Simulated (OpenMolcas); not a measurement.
**One shape, several levels: HF (hydrogen fluoride)**

We compute a comparison of 6 runs (HF/cc-pVTZ, B3LYP/6-31G*, B2PLYP/cc-pVTZ, BLYP/cc-pVTZ, M06-L/cc-pVTZ, PBE0/cc-pVTZ) of HF (hydrogen fluoride). 

The calculation is run with OpenMolcas 26.06.

## Step 1: The structure to begin with

HF has 2 atoms, charge 0, and is taken as a singlet. SMILES: `F`. The F1–H2 distance was set to 1.058 Å, away from the relaxed value.

Bond lengths: F1–H2 1.058 Å.

## Step 2: The energy at HF/cc-pVTZ (run 1)

Contents of coord.xyz:

```xyz
2

F     -0.507038     0.187994    -0.255339
H      0.390000    -0.144600     0.196400
```

Contents of mol.input:

```
&GATEWAY
  BasLib=$CurrDir
  Coord=coord.xyz
  Basis=cc-pVTZ
  Group=NoSym

&SEWARD

&SCF
  Thresholds=1e-10 1e-07 1e-07 1e-05
  PrOrbitals=1 1
```

The basis set cc-pVTZ is read from a file made from the Basis Set Exchange's data (not shown).

Started as:

```bash
$ export MOLCAS_MEM=1860
$ pymolcas mol.input > mol.log
```

Output:

```text
--- Start Module: gateway ---
[...]
--- Stop Module: gateway /rc=_RC_ALL_IS_WELL_ ---
--- Start Module: seward ---
[...]
      Basis functions           44
--- Stop Module: seward /rc=_RC_ALL_IS_WELL_ ---
[...]
--- Start Module: scf ---
[...]
       Convergence after  10 Iterations
[...]
::    Total SCF energy                               -100.0352067594
[...]
      Total spin, S                                     0.0000000000
[...]
      Total electronic charge=   10.000000
      Total            charge=   -0.000000
[...]
      Dipole Moment (debye):
      Origin of the operator (angstrom)=   -0.4618    0.1712   -0.2326
                   X=  1.8798E+00               Y= -6.9699E-01               Z=  9.4667E-01           Total=  2.2172E+00
      Quadrupole Moment (debye*angstrom):
[...]
--- Stop Module: scf /rc=_RC_ALL_IS_WELL_ ---
[...]
```

Wall time 2.5 s (1 thread of Intel Xeon Platinum 8259CL at 2.50GHz (Skylake/Cascade Lake), shared host); peak memory 0.38 GiB.

## Step 3: A single-point energy at B3LYP/6-31G(d) (Cartesian functions) (run 2)

Contents of struct.xyz:

```xyz
2

F     -0.507038     0.187994    -0.255339
H      0.390000    -0.144600     0.196400
```

Contents of mol.inp:

```
* FH Kohn-Sham DFT
&GATEWAY
BasLib
$CurrDir
Coord
struct.xyz
Basis
6-31Gs
Group
NoSym
&SEWARD
GridInput
Grid=UltraFine
End of Grid
&SCF
KSDFT
B3LYP
Thresholds
1e-10 1e-07 1e-07 1e-05
PrOrbitals
1 2
```

The basis set 6-31G* is read from a file made from the Basis Set Exchange's data (not shown).

Started as:

```bash
$ export MOLCAS_MEM=1860
$ pymolcas mol.inp > mol.log
```

Output:

```text
--- Start Module: gateway ---
[...]
--- Stop Module: gateway /rc=_RC_ALL_IS_WELL_ ---
--- Start Module: seward ---
[...]
      Basis functions           17
--- Stop Module: seward /rc=_RC_ALL_IS_WELL_ ---
[...]
--- Start Module: scf ---
[...]
       Convergence after   9 Iterations
[...]
::    Total KS-DFT energy                            -100.4082760906
[...]
      Total spin, S                                     0.0000000000
[...]
      Total electronic charge=   10.000000
      Total            charge=   -0.000000
[...]
      Dipole Moment (debye):
      Origin of the operator (angstrom)=   -0.4618    0.1712   -0.2326
                   X=  1.6892E+00               Y= -6.2629E-01               Z=  8.5065E-01           Total=  1.9923E+00
      Quadrupole Moment (debye*angstrom):
[...]
--- Stop Module: scf /rc=_RC_ALL_IS_WELL_ ---
[...]
```

Run time: 3.6 s. Hardware: 1 thread of Intel Xeon Platinum 8259CL at 2.50GHz (Skylake/Cascade Lake), shared host; peak memory 0.37 GiB.

Runs 3 to 5 aren't shown in full; the table further down has their settings and results.

## Step 4: A single-point energy at PBE0/cc-pVTZ (run 6)

Contents of job.inp:

```
* FH Kohn-Sham DFT

&GATEWAY
 BASLIB = $CurrDir
 COORD
 2
 angstrom
 F       -0.507038       0.187994      -0.255339
 H        0.390000      -0.144600       0.196400
 BASIS = cc-pVTZ
 GROUP = NoSym

&SEWARD
 GRIDINPUT
 Grid=UltraFine
 End of Grid

&SCF
 KSDFT = PBE0
 THRESHOLDS = 1e-10 1e-07 1e-07 1e-05
 PRORBITALS = 1 2
```

The basis set cc-pVTZ is read from a file made from the Basis Set Exchange's data (not shown).

Started as:

```bash
$ export MOLCAS_MEM=1860
$ pymolcas job.inp > job.log
```

Output:

```text
--- Start Module: gateway ---
[...]
--- Stop Module: gateway /rc=_RC_ALL_IS_WELL_ ---
--- Start Module: seward ---
[...]
      Basis functions           44
--- Stop Module: seward /rc=_RC_ALL_IS_WELL_ ---
[...]
--- Start Module: scf ---
[...]
       Convergence after  10 Iterations
[...]
::    Total KS-DFT energy                            -100.3692921947
[...]
      Total spin, S                                     0.0000000000
[...]
      Total electronic charge=   10.000000
      Total            charge=   -0.000000
[...]
      Dipole Moment (debye):
      Origin of the operator (angstrom)=   -0.4618    0.1712   -0.2326
                   X=  1.7319E+00               Y= -6.4214E-01               Z=  8.7218E-01           Total=  2.0427E+00
      Quadrupole Moment (debye*angstrom):
[...]
--- Stop Module: scf /rc=_RC_ALL_IS_WELL_ ---
[...]
```

Wall time 5.7 s (1 thread of Intel Xeon Platinum 8259CL at 2.50GHz (Skylake/Cascade Lake), shared host); peak memory 0.38 GiB.

## Step 5: All runs side by side

```
run                               level  Cartesian functions  integration grid  energy (Eh)  dipole moment (D)  HOMO energy (eV)  LUMO energy (eV)  wall time
  1                          HF/cc-pVTZ                   no                 –  -100.035207               2.22            -17.14              3.16      2.5 s
  2  B3LYP/6-31G* (Cartesian functions)                  yes         UltraFine  -100.408276               1.99             -9.98              0.43      3.6 s
  3                      B2PLYP/cc-pVTZ                   no         UltraFine  -100.413790               2.12            -13.42              1.06        6 s
  4                        BLYP/cc-pVTZ                   no         UltraFine  -100.459782               1.95             -8.77             -1.16      6.3 s
  5                       M06-L/cc-pVTZ                   no         UltraFine  -100.444935               2.00             -9.33             -0.46      6.3 s
  6                        PBE0/cc-pVTZ                   no         UltraFine  -100.369292               2.04            -11.12              0.04      5.7 s
```

## Step 6: What came out

| quantity | value |
| --- | --- |
| run 6: total energy | -100.36929 Eh |
| run 6: dipole moment | 2.04 D |
| run 6: HOMO energy | -11.12 eV |
| run 6: LUMO energy | 0.04 eV |
| run 6: HOMO–LUMO gap | 11.16 eV |

In words: The dipole moment (its size) runs from 1.95 D (BLYP/cc-pVTZ) to 2.22 D (HF/cc-pVTZ). The HOMO–LUMO gap runs from 7.61 eV (BLYP/cc-pVTZ) to 20.30 eV (HF/cc-pVTZ). Exact exchange widens orbital gaps. For B2PLYP the log adds the whole second-order term; the table takes 0.27 of it, as the functional is defined. Totals of different functionals can't be ranked against each other. All runs together took 30 s, the longest 6.3 s.
